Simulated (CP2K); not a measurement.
**SiH2F (SMILES F[SiH2]) at PM6**

What is the energy difference between two shapes of SiH2F at PM6? 

The results are computed with CP2K 2026.2.

3 further runs of the same task are left out: 1 that didn't finish, 2 set aside as unsound or not needed.

### Step 1. Starting point

The species is SiH2F (4 atoms), meant as a doublet with charge 0. SMILES: `F[SiH2]`. The shape is that of a GFN2-xTB optimisation.

Bond lengths: F1–Si2 1.621 Å, Si2–H3 1.448 Å, Si2–H4 1.448 Å. Angles: F1–Si2–H3 104.7°, F1–Si2–H4 104.7°, H3–Si2–H4 120.2°.

### Step 2. Energy and forces at PM6

molecule.xyz reads:

```xyz
4

F      1.205590     0.647540    -0.425510
Si    -0.122150    -0.264920    -0.246870
H     -1.219930     0.678520    -0.261640
H      0.136490    -1.061140     0.934020
```

job.py reads:

```python
import numpy as np
from ase.io import read
from ase.calculators.cp2k import CP2K

atoms = read("molecule.xyz")
atoms.set_cell([18.4, 17.7, 17.4])
atoms.center()
template = """
&FORCE_EVAL
  METHOD Quickstep
  &DFT
    MULTIPLICITY 2
    UKS T
    &QS
      METHOD PM6
      EPS_DEFAULT 1.0E-10
      &SE
        &COULOMB
          CUTOFF [angstrom] 50
          RC_RANGE [angstrom] 0
        &END COULOMB
        &EXCHANGE
          CUTOFF [angstrom] 50
          RC_RANGE [angstrom] 0
        &END EXCHANGE
      &END SE
    &END QS
    &POISSON
      PERIODIC NONE
      POISSON_SOLVER ANALYTIC
    &END POISSON
    &SCF
      SCF_GUESS ATOMIC
      EPS_SCF 1.0E-06
      MAX_SCF 30
      &OT
        MINIMIZER DIIS
        PRECONDITIONER FULL_ALL
      &END OT
      &OUTER_SCF
        EPS_SCF 1.0E-06
        MAX_SCF 5
      &END OUTER_SCF
    &END SCF
    &PRINT
      &MOMENTS
        PERIODIC F
        REFERENCE COM
        MAX_MOMENT 1
      &END MOMENTS
      &MO_CUBES
        NLUMO 3
        NHOMO -1
        WRITE_CUBE F
      &END MO_CUBES
      &HIRSHFELD OFF
      &END HIRSHFELD
    &END PRINT
  &END DFT
  &SUBSYS
  &END SUBSYS
&END FORCE_EVAL
"""
cp2k = CP2K(command="cp2k.psmp -s", label="gas", inp=template, basis_set=None, basis_set_file=None, potential_file=None, pseudo_potential=None, xc=None, cutoff=None, max_scf=None, charge=None, uks=False,
            force_eval_method=None, print_level="LOW", poisson_solver=None, stress_tensor=False)
atoms.calc = cp2k
e = atoms.get_potential_energy()
f = atoms.get_forces()
print(f"energy = {e:.6f} eV")
print("forces (eV/angstrom):")
for s, v in zip(atoms.get_chemical_symbols(), f):
    print(f"{s:2s} {v[0]:10.5f} {v[1]:10.5f} {v[2]:10.5f}")
```

Run with:

```bash
$ OMP_NUM_THREADS=1 python job.py
```

What it wrote:

```text
energy = -570.922774 eV
forces (eV/angstrom):
F    -0.18200   -0.24011   -0.14288
Si    0.88554    0.48083   -0.30557
H    -0.46508    0.02502    0.12424
H    -0.23846   -0.26574    0.32422
```

gas.out:

```text
CP2K| version string:                                       CP2K version 2026.2
 CP2K| Input file name                                                   gas.inp

[... 22 lines left out ...]
 *** WARNING in qs_kind_types.F:2264 :: Information provided in the input ***
[... 94 lines left out ...]
  Heat of formation [kcal/mol]:                               -41.62221839307163
[... 22 lines left out ...]
  *** SCF run converged in     5 steps ***
[... 11 lines left out ...]
  outer SCF iter =    2 RMS gradient =   0.78E-06 energy =        -20.9810268173
[... 3 lines left out ...]
 SE_DIPOLE| Moment [a.u.]           0.65858661       0.36280120      -0.21926285
[... 3 lines left out ...]
 *** WARNING in qs_scf_post_se.F:140 :: Printing of MO cube files not ***
[... 28 lines left out ...]
 -------------------------------------------------------------------------------
```

Run time: 1.4 s. Hardware: 1 thread of Arm Neoverse V1, shared host.

### Step 3. The distorted shape, same level

molecule.xyz reads:

```xyz
4

F      1.165004     0.579188    -0.458204
Si    -0.060423    -0.233137    -0.187224
H     -1.194105     0.616291    -0.244558
H      0.137210    -0.927174     0.921865
```

calc.py reads:

```python
import numpy as np
from ase.io import read
from ase.calculators.cp2k import CP2K

atoms = read("molecule.xyz")
atoms.set_cell([18.4, 17.5, 17.4])
atoms.center()
inp = """
&FORCE_EVAL
  METHOD QS
  &DFT
    CHARGE 0
    MULTIPLICITY 2
    UKS T
    ! Quickstep
    &QS
      METHOD PM6
      EPS_DEFAULT 1.0E-10
      &SE
        &COULOMB
          CUTOFF [angstrom] 50
          RC_RANGE [angstrom] 0
        &END COULOMB
        &EXCHANGE
          CUTOFF [angstrom] 50
          RC_RANGE [angstrom] 0
        &END EXCHANGE
      &END SE
    &END QS
    &POISSON
      PERIODIC NONE
      POISSON_SOLVER ANALYTIC
    &END POISSON
    ! self-consistent field
    &SCF
      SCF_GUESS ATOMIC
      EPS_SCF 1.0E-06
      MAX_SCF 30
      &OT ON
        MINIMIZER DIIS
        PRECONDITIONER FULL_ALL
      &END OT
      &OUTER_SCF
        EPS_SCF 1.0E-06
        MAX_SCF 5
      &END OUTER_SCF
    &END SCF
    &PRINT
      &MOMENTS
        PERIODIC F
        REFERENCE COM
        MAX_MOMENT 1
      &END MOMENTS
      &MO_CUBES
        NLUMO 3
        NHOMO -1
        WRITE_CUBE F
      &END MO_CUBES
      &HIRSHFELD OFF
      &END HIRSHFELD
    &END PRINT
  &END DFT
  &SUBSYS
  &END SUBSYS
&END FORCE_EVAL
"""
calculator = CP2K(command="cp2k.psmp -s", label="molecule", inp=inp, basis_set=None, basis_set_file=None, potential_file=None, pseudo_potential=None, xc=None, cutoff=None, max_scf=None, charge=None, uks=False,
            force_eval_method=None, print_level="LOW", poisson_solver=None, stress_tensor=False)
atoms.calc = calculator
print("E / eV:", round(atoms.get_potential_energy(), 6))
forces = atoms.get_forces()
print(np.array2string(forces, precision=5, suppress_small=True))
print("largest force / (eV/A): %.4f" % np.linalg.norm(forces, axis=1).max())
```

Run with:

```bash
$ OMP_NUM_THREADS=1 python calc.py
```

What it wrote:

```text
E / eV: -570.683178
[[ 1.38441  0.83754 -0.47683]
 [-0.69275  0.2486  -1.66626]
 [-0.77439  0.30218  0.05875]
 [ 0.08273 -1.38832  2.08434]]
largest force / (eV/A): 2.5057
```

molecule.out:

```text
CP2K| version string:                                       CP2K version 2026.2
 CP2K| Input file name                                              molecule.inp

[... 22 lines left out ...]
 *** WARNING in qs_kind_types.F:2264 :: Information provided in the input ***
[... 94 lines left out ...]
  Heat of formation [kcal/mol]:                               -36.09658101488128
[... 22 lines left out ...]
  *** SCF run converged in     8 steps ***
[... 11 lines left out ...]
  outer SCF iter =    2 RMS gradient =   0.55E-06 energy =        -20.9722218130
[... 3 lines left out ...]
 SE_DIPOLE| Moment [a.u.]           0.37015620       0.15198248      -0.21958857
[... 3 lines left out ...]
 *** WARNING in qs_scf_post_se.F:140 :: Printing of MO cube files not ***
[... 28 lines left out ...]
 -------------------------------------------------------------------------------
```

It took 1.4 s on 1 thread of Arm Neoverse V1, shared host.

### Step 4. Summary of results

Level: PM6.

```
                              quantity           value
             first shape: total energy    -20.98103 Eh
            first shape: dipole moment          1.99 D
        first shape: heat of formation  -41.6 kcal/mol
         distorted shape: total energy    -20.97222 Eh
        distorted shape: dipole moment          1.16 D
    distorted shape: heat of formation  -36.1 kcal/mol
energy change with the atoms displaced        0.240 eV
```

In words: With the atoms displaced the energy rises by 0.24 eV (23.1 kJ/mol). The first shape isn't relaxed at this level, so the change isn't measured from a minimum.
